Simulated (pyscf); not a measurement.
fluoromethane (H₃C–F) + difluorocarbene (F–C:–F) [singlet] → F–CH₂–CH(F)–F, an insertion (singlet surface; C–H broken, C–C, C–H formed). PySCF, gas phase, ωB97X-D3(BJ)/def2-SVP geometries. MP2 and CC: frozen core, UHF for open shells. ΔMP2 is the change of the MP2 total energy from the triple- to the quadruple-zeta basis. Energies in kcal/mol from the separated reactants.

Small-basis levels: PySCF, no dispersion term, spherical d functions. AM1 to PM7: differences of heats of formation from MOPAC. Cost: rough CPU time at the saddle relative to B3LYP/6-31G*, from one job on a shared machine; ratios of up to about 2 are within the scatter and don't rank the levels (PBE isn't inherently dearer than B3LYP).

| level | barrier | reaction energy | cost |
|---|---|---|---|
| HF/STO-3G | 72.1 | -54.5 | 0.05 |
| HF/3-21G | 61.6 | -58.3 | 0.09 |
| HF/6-31G* | ___ | -57.1 | 0.1 |
| MP2/6-31G* | 41.6 | -64.6 | 0.1 |
| PBE/6-31G* | ___ | -63.6 | 2 |
| B3LYP/3-21G | 31.5 | -64.3 | 0.8 |
| B3LYP/6-31G* | 34.8 | -61.5 | 1 |
| B3LYP/def2-SVP | 31.2 | -62.7 | 1 |
| PM7 | 52.2 | -27.9 | – |
| CCSD(T)/def2-TZVPP + ΔMP2(QZVPP) | ___ | -60.0 | – |

**Question.** Some entries are withheld; supply them.

**Answer.** 
- HF/6-31G*, barrier: 65.2
- PBE/6-31G*, barrier: 24.5
- CCSD(T)/def2-TZVPP + ΔMP2(QZVPP), barrier: 35.5

Against the last row the barrier runs from -11.0 (PBE/6-31G*) to +36.6 kcal/mol (HF/STO-3G); B3LYP/6-31G* happens to lie closest here (0.7 kcal/mol apart). CCSD(T)/def2-TZVPP + ΔMP2(QZVPP) has limits of its own. F–CH₂–CH(F)–F lies 19.8 kcal/mol over its isomer H₃C–C(F)(F)–F (electronic energy, ωB97M-D3(BJ)). One saddle was located; it need not be the lowest between these sides. For the reactants and product, the CCSD(T) − MP2 part came from the unnamed code, without density fitting; the saddle's CCSD(T) is density-fitted, from PySCF.
